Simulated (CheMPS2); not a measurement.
**A workflow on HNCO (isocyanic acid)**

We compute a series of 12 runs (DMRG/STO-3G) of CHNO. The setting varied is the bond dimension. 

The calculation is run with CheMPS2 1.8.12.

2 further runs of the same task are left out: 2 set aside as unsound or not needed.

### Step 1. The molecule

The species is HNCO (4 atoms), meant as a singlet with charge 0. SMILES: `N=C=O`. The coordinates come from a PBE0-D4/def2-TZVP relaxation.

Bond lengths: N1–C2 1.208 Å, C2–O3 1.161 Å, N1–H4 1.004 Å. Angles: N1–C2–O3 173.0°, C2–N1–H4 125.4°.

### Step 2. A single-point energy at DMRG/STO-3G (ground state) (run 2)

integrals.py reads:

```python
from pyscf import ao2mo, gto, mcscf, scf
from pyscf.tools import fcidump

mol = gto.M(atom=[
    ("N", (0.505000, -0.390800, -0.422600)),
    ("C", (-0.462300, 0.160800, 0.046400)),
    ("O", (-1.461800, 0.645200, 0.383400)),
    ("H", (1.419000, -0.415200, -0.007200)),
], basis="sto-3g", charge=0, verbose=3, max_memory=2000)
print("nao = %d" % (mol.nao))
mf = scf.RHF(mol)
mf.conv_tol = 1e-10
mf.max_cycle = 200
mf.kernel()
if not mf.converged:
    mf = mf.newton().run(mf.mo_coeff, mf.mo_occ)
print("E(SCF) = %.10f" % (mf.e_tot))
cas = mcscf.CASCI(mf, 13, 16)
h1, ecore = cas.get_h1eff()
fcidump.from_integrals("FCIDUMP", h1, cas.get_h2eff(), 13, 16, nuc=ecore, ms=0)
```

dmrg.input reads:

```
FCIDUMP = FCIDUMP
GROUP = 0
MULTIPLICITY = 1
NELECTRONS = 16
IRREP = 0
EXCITATION = 0
SWEEP_STATES = 5, 10, 10
SWEEP_ENERGY_CONV = 1e-04, 1e-04, 1e-06
SWEEP_MAX_SWEEPS = 3, 4, 6
SWEEP_NOISE_PREFAC = 0.05, 0.005, 0.0
SWEEP_DVDSON_RTOL = 1e-04, 1e-04, 1e-05
NOCC = 0
NACT = 13
NVIR = 0
MOLCAS_FIEDLER = TRUE
PRINT_CORR = TRUE
TMP_FOLDER = .
```

On the command line:

```console
$ python integrals.py && chemps2 --file=dmrg.input
```

Output:

```text
$ python integrals.py
nao = 16
converged SCF energy = -165.498274653925
E(SCF) = -165.4982746539

$ chemps2 --file=dmrg.input

Running chemps2 version 1.8.12 () with the following options:

   FCIDUMP            = FCIDUMP
   GROUP              = c1
   MULTIPLICITY       = 1
   NELECTRONS         = 16
   IRREP              = A
   EXCITATION         = 0
   SWEEP_STATES       = [ 5 ; 10 ; 10 ]
   SWEEP_ENERGY_CONV  = [ 0.0001 ; 0.0001 ; 1e-06 ]
   SWEEP_MAX_SWEEPS   = [ 3 ; 4 ; 6 ]
   SWEEP_NOISE_PREFAC = [ 0.05 ; 0.005 ; 0 ]
   SWEEP_DVDSON_RTOL  = [ 0.0001 ; 0.0001 ; 1e-05 ]
   NOCC               = [ 0 ]
   NACT               = [ 13 ]
   NVIR               = [ 0 ]
   MOLCAS_2RDM        =
   MOLCAS_3RDM        =
   MOLCAS_F4RDM       =
   MOLCAS_FOCK        =
   MOLCAS_FIEDLER     = TRUE
   MOLCAS_MPS         = FALSE
   MOLCAS_STATE_AVG   = FALSE
   PRINT_CORR         = TRUE
   TMP_FOLDER         = .

CheMPS2::Hamiltonian : Reading FCIDUMP file FCIDUMP
CheMPS2::Hamiltonian : Finished reading FCIDUMP file FCIDUMP
   EdmistonRuedenberg::FiedlerGlobal : Cost function at start = 197.930428723086
   EdmistonRuedenberg::FiedlerGlobal : Cost function at end   = 135.543741209652
   EdmistonRuedenberg::FiedlerGlobal : Reordering = [ 8, 6, 5, 11, 2, 12, 3, 10, 1, 0, 7, 9, 4 ].

   CheMPS2: a spin-adapted implementation of DMRG for ab initio quantum chemistry

   Stats: nIt(DAVIDSON) = 13
Energy at sites (11, 12) is -159.540025737003
   Stats: nIt(DAVIDSON) = 13
Energy at sites (10, 11) is -159.970573001006
   Stats: nIt(DAVIDSON) = 16
Energy at sites (9, 10) is -161.533955012726
   Stats: nIt(DAVIDSON) = 5
Energy at sites (8, 9) is -161.621799905806
   Stats: nIt(DAVIDSON) = 8
Energy at sites (7, 8) is -161.877091602569
   Stats: nIt(DAVIDSON) = 9
Energy at sites (6, 7) is -162.979149701108
   Stats: nIt(DAVIDSON) = 7
Energy at sites (5, 6) is -163.680993816769
   Stats: nIt(DAVIDSON) = 9
Energy at sites (4, 5) is -163.923619007094
   Stats: nIt(DAVIDSON) = 18
Energy at sites (3, 4) is -164.848187367309
   Stats: nIt(DAVIDSON) = 8
Energy at sites (2, 3) is -165.412795757369
   Stats: nIt(DAVIDSON) = 6
Energy at sites (1, 2) is -165.518025017176
******************************************************************
***  Information on left sweep 0 of instruction 0:
***     Elapsed wall time        = 1.769257 seconds
***     Minimum energy           = -165.518025017176
***     Maximum discarded weight = 0
******************************************************************
   Stats: nIt(DAVIDSON) = 3
Energy at sites (0, 1) is -165.517457537648
   Stats: nIt(DAVIDSON) = 5
Energy at sites (1, 2) is -165.518025023194
   Stats: nIt(DAVIDSON) = 5
Energy at sites (2, 3) is -165.518587438572
   Stats: nIt(DAVIDSON) = 4
Energy at sites (3, 4) is -165.518953318332
   Stats: nIt(DAVIDSON) = 5
Energy at sites (4, 5) is -165.533348104983
   Stats: nIt(DAVIDSON) = 5
Energy at sites (5, 6) is -165.536727485879
   Stats: nIt(DAVIDSON) = 5
Energy at sites (6, 7) is -165.538877356923
   Stats: nIt(DAVIDSON) = 4
Energy at sites (7, 8) is -165.539335041974
   Stats: nIt(DAVIDSON) = 4
Energy at sites (8, 9) is -165.541336361908
   Stats: nIt(DAVIDSON) = 6
Energy at sites (9, 10) is -165.564252414548
   Stats: nIt(DAVIDSON) = 5
Energy at sites (10, 11) is -165.565690354409
******************************************************************
***  Information on right sweep 0 of instruction 0:
***     Elapsed wall time        = 0.16444 seconds
***     Minimum energy           = -165.565690354409
***     Maximum discarded weight = 0.00125937298021493
***     Energy difference with respect to previous leftright sweep = 165.565690354409
******************************************************************
[... 11 site updates ...]
******************************************************************
***  Information on left sweep 1 of instruction 0:
***     Elapsed wall time        = 0.086042 seconds
***     Minimum energy           = -165.575908827643
***     Maximum discarded weight = 0.00112283889717306
******************************************************************
[... 11 site updates ...]
******************************************************************
***  Information on right sweep 1 of instruction 0:
***     Elapsed wall time        = 0.07861 seconds
***     Minimum energy           = -165.578845775699
***     Maximum discarded weight = 0.00131787528409768
***     Energy difference with respect to previous leftright sweep = 0.0131554212903211
******************************************************************
[... 11 site updates ...]
******************************************************************
***  Information on left sweep 2 of instruction 0:
***     Elapsed wall time        = 0.077086 seconds
***     Minimum energy           = -165.581493507024
***     Maximum discarded weight = 0.0017750047375439
******************************************************************
[... 4 lines left out ...]
***     Minimum energy           = -165.581523865682
***     Maximum discarded weight = 0.00176887500783346
[... 7 lines left out ...]
***     Maximum discarded weight during the last sweep     = 0.00176887500783346
[... 5 lines left out ...]
***     Minimum energy           = -165.608069183209
***     Maximum discarded weight = 0.000153403100010289
[... 5 lines left out ...]
***     Minimum energy           = -165.648590876314
***     Maximum discarded weight = 0.00130323502851752
[... 6 lines left out ...]
***     Minimum energy           = -165.671068364285
***     Maximum discarded weight = 0.00106861846385256
[... 5 lines left out ...]
***     Minimum energy           = -165.672475682557
***     Maximum discarded weight = 0.00124558944554659
[... 6 lines left out ...]
***     Minimum energy           = -165.67378844058
***     Maximum discarded weight = 0.00108355175844519
[... 5 lines left out ...]
***     Minimum energy           = -165.67423510974
***     Maximum discarded weight = 0.00113878473427927
[... 6 lines left out ...]
***     Minimum energy           = -165.674358010419
***     Maximum discarded weight = 0.00107718241334472
[... 5 lines left out ...]
***     Minimum energy           = -165.674552770023
***     Maximum discarded weight = 0.00110943162221466
[... 7 lines left out ...]
***     Maximum discarded weight during the last sweep     = 0.00110943162221466
[... 5 lines left out ...]
***     Minimum energy           = -165.674563737878
***     Maximum discarded weight = 0.00107301194837697
[... 5 lines left out ...]
***     Minimum energy           = -165.67461912777
***     Maximum discarded weight = 0.00108485087673735
[... 6 lines left out ...]
***     Minimum energy           = -165.674602191114
***     Maximum discarded weight = 0.00106400200204826
[... 5 lines left out ...]
***     Minimum energy           = -165.674618111861
***     Maximum discarded weight = 0.0010682150207745
[... 6 lines left out ...]
***     Minimum energy           = -165.674603707705
***     Maximum discarded weight = 0.00105727160813575
[... 5 lines left out ...]
***     Minimum energy           = -165.674608702109
***     Maximum discarded weight = 0.00105886315565954
[... 6 lines left out ...]
***     Minimum energy           = -165.674600229533
***     Maximum discarded weight = 0.00105336659735684
[... 5 lines left out ...]
***     Minimum energy           = -165.674601899708
***     Maximum discarded weight = 0.00105400008639827
[... 6 lines left out ...]
***     Minimum energy           = -165.674597408309
***     Maximum discarded weight = 0.00105127595946613
[... 5 lines left out ...]
***     Minimum energy           = -165.674597987811
***     Maximum discarded weight = 0.00105153917458041
[... 6 lines left out ...]
***     Minimum energy           = -165.674966204749
***     Maximum discarded weight = 0.00111956740333795
[... 5 lines left out ...]
***     Minimum energy           = -165.675269513119
***     Maximum discarded weight = 0.0011582817688442
[... 6 lines left out ...]
***     Minimum energy encountered during the last sweep   = -165.675269513119
***     Maximum discarded weight during the last sweep     = 0.0011582817688442
******************************************************************
********************************************
***  2-RDM and Correlations calculation  ***
********************************************
   N(N-1)                     = 240
   Double trace of DMRG 2-RDM = 240
   Econst + 0.5 * trace(2DM-A * Ham) = -165.67313344802
   NOON of irrep A = [ 1.9981527943325 , 1.99366266408214 , 1.98833917221735 , 1.98280558057925 , 1.97777200881736 , 1.97609193427115 , 1.94283918829336 , 1.94096312588489 , 0.0822658288740126 , 0.0764783238065072 , 0.0218422457528936 , 0.0112079803707371 , 0.00757915271785461 ].
   Single-orbital entropies (Hamiltonian index order is used!) = [ 0.0311310039302446 , 0.0486924135593199 , 0.0663165443497069 , 0.0830717599257503 , 0.125088293951014 , 0.134166365979551 , 0.216927011811803 , 0.230316892938463 , 0.290368153721159 , 0.304495836471995 , 0.108457412817611 , 0.0803186901790853 , 0.0514546968946269 ].
   Idistance(0) = 1.45050716009948
   Idistance(1) = 5.09019360052513
   Idistance(2) = 35.7900250302062
***************************************************
***  Timing information 2-RDM and Correlations  ***
***************************************************
***     Elapsed wall time        = 0.082691 seconds
***************************************************
--------------------------------------------------------
Spin correlation function = 4 * ( < S_i^z S_j^z > - < S_i^z > * < S_j^z > )
Hamiltonian index order is used!

   Columns 1 to 8

    0.003458   -0.000070   -0.000015   -0.000177   -0.000891   -0.000025   -0.000016   -0.000278
   -0.000070    0.006071   -0.000048   -0.000050   -0.000739   -0.000118   -0.000096   -0.001932
   -0.000015   -0.000048    0.006562   -0.000141    0.000001   -0.001083    0.000075    0.000001
[... 9 lines of this table left out ...]
   -0.000760   -0.000700   -0.000876   -0.002273    0.000248   -0.000416   -0.000343    0.000181

   Columns 9 to 13

   -0.000137    0.000528   -0.001288   -0.000329   -0.000760
   -0.000086    0.001096   -0.003085   -0.000244   -0.000700
   -0.000394   -0.000006   -0.000802   -0.003274   -0.000876
[... 9 lines of this table left out ...]
   -0.000062   -0.000839   -0.000899   -0.000247    0.006986

--------------------------------------------------------
Spin-flip correlation function = < S_i^+ S_j^- > + < S_i^- S_j^+ >
Hamiltonian index order is used!

   Columns 1 to 8

    0.003458   -0.000070   -0.000015   -0.000177   -0.000891   -0.000025   -0.000016   -0.000278
   -0.000070    0.006071   -0.000048   -0.000050   -0.000739   -0.000118   -0.000096   -0.001932
   -0.000015   -0.000048    0.006562   -0.000141    0.000001   -0.001083    0.000075    0.000001
[... 9 lines of this table left out ...]
   -0.000760   -0.000700   -0.000876   -0.002273    0.000248   -0.000416   -0.000343    0.000181

   Columns 9 to 13

   -0.000137    0.000528   -0.001288   -0.000329   -0.000760
   -0.000086    0.001096   -0.003085   -0.000244   -0.000700
   -0.000394   -0.000006   -0.000802   -0.003274   -0.000876
[... 9 lines of this table left out ...]
   -0.000062   -0.000839   -0.000899   -0.000247    0.006986

--------------------------------------------------------
Density correlation function = < n_i n_j > - < n_i > * < n_j >
Hamiltonian index order is used!

   Columns 1 to 8

    0.006181    0.000033    0.000020    0.000234    0.001204    0.000589    0.000359    0.000441
    0.000033    0.009743    0.000249    0.000028    0.000927    0.000406    0.001000    0.002549
    0.000020    0.000249    0.019670    0.000149    0.000664    0.001618    0.001170    0.001702
[... 9 lines of this table left out ...]
   -0.001914   -0.001612   -0.001536   -0.003786   -0.002455   -0.002036   -0.000893   -0.001163

   Columns 9 to 13

   -0.001541   -0.001813   -0.003006   -0.000787   -0.001914
   -0.001521   -0.003731   -0.007427   -0.000643   -0.001612
   -0.005973   -0.002983   -0.003197   -0.011552   -0.001536
[... 9 lines of this table left out ...]
    0.001779    0.002934    0.000997    0.000406    0.009279

--------------------------------------------------------
Singlet diradical correlation function = < d_i,up d_j,down > + < d_i,down d_j,up > - < d_i,up > * < d_j,down > - < d_i,down > * < d_j,up >
Hamiltonian index order is used!

   Columns 1 to 8

   -0.000006    0.000060    0.000027    0.000216    0.001048    0.000318    0.000187    0.000369
    0.000060   -0.000018    0.000156    0.000053    0.000855    0.000270    0.000557    0.002225
    0.000027    0.000156   -0.000022    0.000178    0.000357    0.001361    0.000613    0.000817
[... 9 lines of this table left out ...]
    0.000917    0.000872    0.000934    0.002267    0.001014    0.001135    0.000470    0.000306

   Columns 9 to 13

    0.000546    0.000543    0.001489    0.000395    0.000917
    0.000638    0.001143    0.003729    0.000365    0.000872
    0.001594    0.001133    0.000897    0.003776    0.000934
[... 9 lines of this table left out ...]
    0.000852    0.001792    0.000967    0.000337   -0.000024

--------------------------------------------------------
Two-orbital mutual information = 0.5 * ( s1(i) + s1(j) - s2(i,j) ) * ( 1 - delta(i,j) )
Hamiltonian index order is used!

   Columns 1 to 8

    0           0.000267    0.000170    0.000864    0.002051    0.000864    0.000404    0.000464
    0.000267    0           0.000776    0.000153    0.001321    0.000827    0.001139    0.003882
    0.000170    0.000776    0           0.000357    0.000734    0.002746    0.002053    0.001673
[... 9 lines of this table left out ...]
    0.003110    0.002528    0.002364    0.007046    0.003032    0.002477    0.000712    0.000645

   Columns 9 to 13

    0.001813    0.002074    0.004687    0.001369    0.003110
    0.001265    0.004633    0.013653    0.001013    0.002528
    0.006220    0.002714    0.003513    0.019960    0.002364
[... 9 lines of this table left out ...]
    0.001561    0.002945    0.002545    0.001713    0

--------------------------------------------------------
```

It took 6.6 s on 1 thread of Arm Neoverse V2, shared host; peak memory 0.1 GiB.

No converged result was reached.

(Part 1 of 4 ends here.)
